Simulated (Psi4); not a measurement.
**Si2H5Cl (SMILES [SiH3][SiH2]Cl) at PBE/6-311+G(d,p) (ints tolerance 1e-10, sweep point 5)**

What is the vertical singlet–triplet gap of Si2H5Cl at PBE/6-311+G** (ints tolerance 1e-10, sweep point 5)? 

The results are computed with Psi4 1.11.

4 further runs of the same task are left out: 4 set aside as unsound or not needed. Runs told in other sessions of the task aren't counted.

## 1. Starting point

Si2H5Cl: 8 atoms, total charge 0, spin state singlet. SMILES: `[SiH3][SiH2]Cl`. Geometry: relaxed at PBE0-D4/def2-TZVP.

Bond lengths: Si1–Si2 2.338 Å, Si2–Cl3 2.065 Å, Si1–H4 1.488 Å, Si1–H5 1.486 Å, Si1–H6 1.486 Å, Si2–H7 1.485 Å, Si2–H8 1.485 Å. Some angles: Si1–Si2–Cl3 108.7°, Si1–Si2–H7 111.9°, Si1–Si2–H8 111.8°, Cl3–Si2–H7 107.7°, Cl3–Si2–H8 107.7°, Si2–Si1–H4 109.6°, Si2–Si1–H5 109.6°, Si2–Si1–H6 109.6°, H7–Si2–H8 108.8°, H4–Si1–H5 109.3°.

## 2. A single-point energy at PBE/6-311+G(d,p) (ints tolerance 1e-10, sweep point 5)

calc.in reads:

```
memory 1600 mb

molecule m {
  0 1
  Si    -0.706500     0.881800    -0.390300
  Si     0.573400    -0.938800     0.325900
  Cl     2.431600    -0.252900     0.908000
  H     -2.053000     0.410100    -0.813000
  H     -0.034300     1.540700    -1.540000
  H     -0.854500     1.855700     0.722100
  H     -0.041800    -1.622800     1.491400
  H      0.777200    -1.930900    -0.759900
  symmetry c1
}

set globals {
  basis 6-311+G**
  reference rks
  puream true
  scf_type direct
  dft_radial_points 99
  dft_spherical_points 590
  ints_tolerance 1e-10
  maxiter 60
}

energy_value = energy('pbe')
```

Started as:

```sh
$ psi4 -n 1 calc.in calc.out
```

calc.out:

```text
[...]
  Running in c1 symmetry.
[...]
  Nuclear repulsion =  191.508261788930213
[...]
  Multiplicity = 1
[...]
  Nalpha       = 25
  Nbeta        = 25
[...]
    Number of basis functions: 120
[...]
   @DF-RKS iter   1: -1041.61364625685155   -2.08543e-01   4.82928e-03 DIIS/ADIIS
[...]
   @RKS iter  10: -1041.74854441551906   -9.00923e-09   2.07171e-07 DIIS
[...]
    Orbital Energies [Eh]
    ---------------------
    Doubly Occupied:
       1A   -100.687859     2A    -65.429444     3A    -65.396675
       4A     -9.182028     5A     -7.006312     6A     -6.998595
       7A     -6.998569     8A     -5.086669     9A     -5.057461
      10A     -3.499591    11A     -3.495356    12A     -3.495192
      13A     -3.467702    14A     -3.467169    15A     -3.467024
      16A     -0.759952    17A     -0.524629    18A     -0.467946
      19A     -0.360838    20A     -0.351809    21A     -0.325805
      22A     -0.319696    23A     -0.316310    24A     -0.280544
      25A     -0.261132
[...]
  @RKS Final Energy: -1041.74854441551906
   => Energetics <=
    Nuclear Repulsion Energy =            191.5082617889302128
    One-Electron Energy =               -1822.5299637236660146
    Two-Electron Energy =                 660.6942080953114100
    DFT Exchange-Correlation Energy =     -71.4210505760947143
    Empirical Dispersion Energy =           0.0000000000000000
    VV10 Nonlocal Energy =                  0.0000000000000000
    Total Energy =                      -1041.7485444155190635
[...]
 Multipole Moments:
 ------------------------------------------------------------------------------------
     Multipole            Electronic (a.u.)      Nuclear  (a.u.)        Total (a.u.)
 ------------------------------------------------------------------------------------
 L = 1.  Multiply by 2.5417464519 to convert [e a0] to [Debye]
 Dipole X            :          6.8360655           -7.4416977           -0.6056323
 Dipole Y            :         -0.9879864            0.8721677           -0.1158187
 Dipole Z            :          2.6264929           -2.8305720           -0.2040792
 Magnitude           :                                                    0.6495019
[...]
```

It took 14 s on 1 thread of Intel Xeon 6975P-C (Granite Rapids), shared host; peak memory 1.4 GiB.

## 3. The triplet, same level

clh5si2.inp reads:

```
memory 1600 MB

molecule {
  0 3
  Si    -0.706500     0.881800    -0.390300
  Si     0.573400    -0.938800     0.325900
  Cl     2.431600    -0.252900     0.908000
  H     -2.053000     0.410100    -0.813000
  H     -0.034300     1.540700    -1.540000
  H     -0.854500     1.855700     0.722100
  H     -0.041800    -1.622800     1.491400
  H      0.777200    -1.930900    -0.759900
  units angstrom
  symmetry c1
}

set basis 6-311+G**
set reference uks
set puream true
set scf_type direct
set dft_radial_points 99
set dft_spherical_points 590
set ints_tolerance 1e-10
set maxiter 100

energy("pbe")
print_variables()
```

Started as:

```sh
$ psi4 -n 1 clh5si2.inp clh5si2.out
```

clh5si2.out:

```text
[...]
  Running in c1 symmetry.
[...]
  Nuclear repulsion =  191.508261788930213
[...]
  Multiplicity = 3
[...]
  Nalpha       = 26
  Nbeta        = 24
[...]
    Number of basis functions: 120
[...]
   @DF-UKS iter   1: -1041.30642536275923    9.86782e-02   5.34314e-03 ADIIS/DIIS
[...]
   @UKS iter  13: -1041.55243553643709   -1.61385e-08   5.64130e-07 DIIS
[...]
   @S^2 Observed:                2.002003653E+00
[...]
    Orbital Energies [Eh]
    ---------------------
    Alpha Occupied:
       1A   -100.711856     2A    -65.435969     3A    -65.434612
       4A     -9.206462     5A     -7.029756     6A     -7.027239
       7A     -7.021417     8A     -5.093450     9A     -5.091533
      10A     -3.508197    11A     -3.505053    12A     -3.501934
      13A     -3.501742    14A     -3.501095    15A     -3.499123
      16A     -0.785488    17A     -0.553319    18A     -0.484532
      19A     -0.378389    20A     -0.365496    21A     -0.354413
      22A     -0.338211    23A     -0.338000    24A     -0.299487
      25A     -0.296841    26A     -0.078898
    Alpha Virtual:
[...]
  @UKS Final Energy: -1041.55243553643709
   => Energetics <=
    Nuclear Repulsion Energy =            191.5082617889302128
    One-Electron Energy =               -1821.4515239545930854
    Two-Electron Energy =                 659.7548931969580508
    DFT Exchange-Correlation Energy =     -71.3640665677322090
    Empirical Dispersion Energy =           0.0000000000000000
    VV10 Nonlocal Energy =                  0.0000000000000000
    Total Energy =                      -1041.5524355364370876
  UHF NO Occupations:
  HONO-2 :   24  A 1.9995682
  HONO-1 :   25  A 1.0000000
[...]
 Multipole Moments:
 ------------------------------------------------------------------------------------
     Multipole            Electronic (a.u.)      Nuclear  (a.u.)        Total (a.u.)
 ------------------------------------------------------------------------------------
 L = 1.  Multiply by 2.5417464519 to convert [e a0] to [Debye]
 Dipole X            :          7.0332222           -7.4416977           -0.4084756
 Dipole Y            :         -0.5096392            0.8721677            0.3625285
 Dipole Z            :          2.6326069           -2.8305720           -0.1979651
 Magnitude           :                                                    0.5809212
[...]
```

It took 23 s on 1 thread of Intel Xeon 6975P-C (Granite Rapids), shared host; peak memory 1.4 GiB.

## 4. Summary of results

Level: PBE/6-311+G** (ints tolerance 1e-10, sweep point 5).

```
                                        quantity           value
                           singlet: total energy  -1041.74854 Eh
                          singlet: dipole moment          1.65 D
                            singlet: HOMO energy        -7.11 eV
                            singlet: LUMO energy        -1.52 eV
                          singlet: HOMO–LUMO gap         5.58 eV
                           triplet: total energy  -1041.55244 Eh
                          triplet: dipole moment          1.48 D
     triplet: HOMO energy (highest over α and β)        -2.15 eV
                                   triplet: ⟨S²⟩           2.002
vertical energy of the triplet above the singlet        5.336 eV
```

What this shows: At this shape the triplet lies 5.34 eV (515 kJ/mol) above the singlet.
